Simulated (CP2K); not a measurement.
# CH5SSi− (SMILES CS[SiH2-]): MNDOD

What is the vertical singlet–triplet gap of CH5SSi− at MNDOD? 

The results are computed with CP2K 2026.2.

1 further run of the same task is left out (set aside as unsound or not needed).

## 1. The structure to begin with

CH5SSi−: 8 atoms, total charge -1, spin state singlet. SMILES: `CS[SiH2-]`. The shape is that of a GFN2-xTB optimisation. This is one conformer, not always the lowest.

Bond lengths: C1–S2 1.806 Å, S2–Si3 2.226 Å, C1–H4 1.092 Å, C1–H5 1.090 Å, C1–H6 1.091 Å, Si3–H7 1.477 Å, Si3–H8 1.486 Å. Angles: C1–S2–Si3 94.5°, S2–C1–H4 109.4°, S2–C1–H5 109.6°, S2–C1–H6 109.0°, S2–Si3–H7 96.0°, S2–Si3–H8 97.8°, H4–C1–H5 108.9°, H4–C1–H6 109.4°, H5–C1–H6 110.5°, H7–Si3–H8 100.1°.

## 2. A single-point energy at MNDOD

gas.inp

```
&GLOBAL
    PROJECT_NAME gas
    RUN_TYPE ENERGY
    PRINT_LEVEL MEDIUM
&END GLOBAL

&FORCE_EVAL
    METHOD QUICKSTEP
    &DFT
        CHARGE -1
        &QS
            METHOD MNDOD
            EPS_DEFAULT 1.0E-10
            &SE
                &COULOMB
                    CUTOFF [angstrom] 50
                    RC_RANGE [angstrom] 0
                &END COULOMB
                &EXCHANGE
                    CUTOFF [angstrom] 50
                    RC_RANGE [angstrom] 0
                &END EXCHANGE
            &END SE
        &END QS
        ! isolated system
        &POISSON
            PERIODIC NONE
            POISSON_SOLVER ANALYTIC
        &END POISSON
        &SCF
            SCF_GUESS ATOMIC
            EPS_SCF 1.0E-07
            MAX_SCF 150
            ADDED_MOS 2
            &DIAGONALIZATION
                ALGORITHM STANDARD
            &END DIAGONALIZATION
            &MIXING
                METHOD DIRECT_P_MIXING
                ALPHA 0.4
            &END MIXING
        &END SCF
        ! extra output
        &PRINT
            &MOMENTS
                PERIODIC F
                REFERENCE COM
                MAX_MOMENT 1
            &END MOMENTS
            &MO ON
                ENERGIES T
                OCCUPATION_NUMBERS T
                NDIGITS 6
                &EACH
                    QS_SCF 0
                &END EACH
                ADD_LAST NUMERIC
            &END MO
            &HIRSHFELD OFF
            &END HIRSHFELD
        &END PRINT
    &END DFT
    ! atoms, cell and kinds
    &SUBSYS
        &CELL
            ABC 15.9 16.3 14.3
            PERIODIC NONE
        &END CELL
        &COORD
            UNIT bohr
            C     -1.5346466     1.9538823    -0.5733618
            S      0.4182531     0.8442540     1.9960043
            Si     2.1651159    -2.2647612    -0.2366504
            H     -3.0077259     0.5632896    -0.9656878
            H     -0.3802318     2.1983940    -2.2624746
            H     -2.4076434     3.7416388    -0.0312372
            H      4.3047016    -2.7058232     1.5018787
            H      0.4421581    -4.3308554     0.5715288
        &END COORD
        &TOPOLOGY
            &CENTER_COORDINATES
            &END CENTER_COORDINATES
        &END TOPOLOGY
    &END SUBSYS
&END FORCE_EVAL
```

Started as:

```
$ OMP_NUM_THREADS=1 cp2k.psmp gas.inp > gas.out
```

The log of the run:

```text
CP2K| version string:                                       CP2K version 2026.2
[...]
 GLOBAL| Method name                                                        CP2K
[...]
 GLOBAL| Run type                                                         ENERGY
[...]
                             - Atoms:                                          8
[...]
                             - Spherical basis functions:                     27
[...]
 Number of electrons:                                                         20
[...]
     1 P_Mix/Diag. 0.40E+00    0.0     0.70945571       -12.9606262551 -1.30E+01
[...]
    19 DIIS/Diag.  0.75E-07    0.0     0.00000005       -17.4336162134 -5.33E-14
  *** SCF run converged in    19 steps ***
  Core-core repulsion energy [eV]:                            847.23528938229845
  Core Hamiltonian energy [eV]:                              -750.91824229758129
  Two-electron integral energy [eV]:                        -1141.41973975316046
  Electronic energy [eV]:                                   -1321.62811217416152
  Total energy [eV]:                                         -474.39282279186301
  Atomic reference energy [eV]:                               473.80939841617328
  Heat of formation [kcal/mol]:                               -13.45408678785372
[...]
 SE_DIPOLE| Moment [Debye]          2.83468536      -3.50189879       0.47813697
 SE_DIPOLE| Derivative [a.u.]       0.00000000       0.00000000       0.00000000
 ENERGY| Total FORCE_EVAL ( QS ) energy [hartree]            -17.433616213442342
[...]
```

Wall time 0.93 s (1 thread of Intel Xeon 6975P-C (Granite Rapids), shared host); peak memory 0.19 GiB.

## 3. The triplet, same level

mol.inp

```
&GLOBAL
   PROJECT mol
   RUN_TYPE ENERGY
   PRINT_LEVEL MEDIUM
&END GLOBAL

&FORCE_EVAL
   METHOD QS
   &DFT
      CHARGE -1
      MULTIPLICITY 3
      LSD T
      &QS
         METHOD MNDOD
         EPS_DEFAULT 1.0E-10
         &SE
            &COULOMB
               CUTOFF [angstrom] 50
               RC_RANGE [angstrom] 0
            &END COULOMB
            &EXCHANGE
               CUTOFF [angstrom] 50
               RC_RANGE [angstrom] 0
            &END EXCHANGE
         &END SE
      &END QS
      &POISSON
         PERIODIC NONE
         POISSON_SOLVER ANALYTIC
      &END POISSON
      &SCF
         SCF_GUESS ATOMIC
         EPS_SCF 1.0E-07
         MAX_SCF 150
         ADDED_MOS 4
         &DIAGONALIZATION
            ALGORITHM STANDARD
         &END DIAGONALIZATION
         &MIXING
            METHOD DIRECT_P_MIXING
            ALPHA 0.4
         &END MIXING
      &END SCF
      &PRINT
         &MOMENTS
            PERIODIC F
            REFERENCE COM
            MAX_MOMENT 1
         &END MOMENTS
         &MO ON
            ENERGIES T
            OCCUPATION_NUMBERS T
            NDIGITS 6
            &EACH
               QS_SCF 0
            &END EACH
            ADD_LAST NUMERIC
         &END MO
         &HIRSHFELD OFF
         &END HIRSHFELD
      &END PRINT
   &END DFT
   &SUBSYS
      &CELL
         ABC 15.9 16.3 14.3
         PERIODIC NONE
      &END CELL
      &COORD
         UNIT bohr
         C     -1.5346466     1.9538823    -0.5733618
         S      0.4182531     0.8442540     1.9960043
         Si     2.1651159    -2.2647612    -0.2366504
         H     -3.0077259     0.5632896    -0.9656878
         H     -0.3802318     2.1983940    -2.2624746
         H     -2.4076434     3.7416388    -0.0312372
         H      4.3047016    -2.7058232     1.5018787
         H      0.4421581    -4.3308554     0.5715288
      &END COORD
      &TOPOLOGY
         &CENTER_COORDINATES
         &END CENTER_COORDINATES
      &END TOPOLOGY
   &END SUBSYS
&END FORCE_EVAL
```

Started as:

```
$ OMP_NUM_THREADS=1 cp2k.psmp -i mol.inp -o mol.out
```

The log of the run:

```text
CP2K| version string:                                       CP2K version 2026.2
[...]
 GLOBAL| Method name                                                        CP2K
[...]
 GLOBAL| Run type                                                         ENERGY
[...]
                             - Atoms:                                          8
[...]
                             - Spherical basis functions:                     27
[...]
 Number of electrons:                                                         11
[...]
     1 P_Mix/Diag. 0.40E+00    0.0     0.44496569       -12.9606262551 -1.30E+01
[...]
    55 DIIS/Diag.  0.72E-07    0.0     0.00000009       -17.3421758667 -4.97E-14
  *** SCF run converged in    55 steps ***
  Core-core repulsion energy [eV]:                            847.23528938229845
  Core Hamiltonian energy [eV]:                              -749.33270774350535
  Two-electron integral energy [eV]:                        -1139.61437210997406
  Electronic energy [eV]:                                   -1319.13989379849249
  Total energy [eV]:                                         -471.90460441619399
  Atomic reference energy [eV]:                               473.80939841617328
  Heat of formation [kcal/mol]:                                43.92559662665371
[...]
 SE_DIPOLE| Moment [Debye]          2.07025141      -2.67173431       2.26163279
 SE_DIPOLE| Derivative [a.u.]       0.00000000       0.00000000       0.00000000
 ENERGY| Total FORCE_EVAL ( QS ) energy [hartree]            -17.342175866682119
[...]
```

It took 1 s on 1 thread of Intel Xeon 6975P-C (Granite Rapids), shared host; peak memory 0.19 GiB.

## 4. Outcome

Level: MNDOD.

| quantity | value |
| --- | --- |
| singlet: total energy | -17.43362 Eh |
| singlet: HOMO energy | -2.23 eV |
| singlet: LUMO energy | 7.01 eV |
| singlet: HOMO–LUMO gap | 9.24 eV |
| singlet: heat of formation | -13.5 kcal/mol |
| triplet: total energy | -17.34218 Eh |
| triplet: HOMO energy (highest over α and β) | 0.29 eV |
| triplet: LUMO energy (lowest over α and β) | 4.72 eV |
| triplet: heat of formation | 43.9 kcal/mol |
| vertical energy of the triplet above the singlet | 2.488 eV |

At this shape the triplet lies 2.49 eV (240 kJ/mol) above the singlet. The HOMO (triplet) lies at positive energy, 0.29 eV: the electron is unbound at this level or held by a compact basis; values depend on the basis.
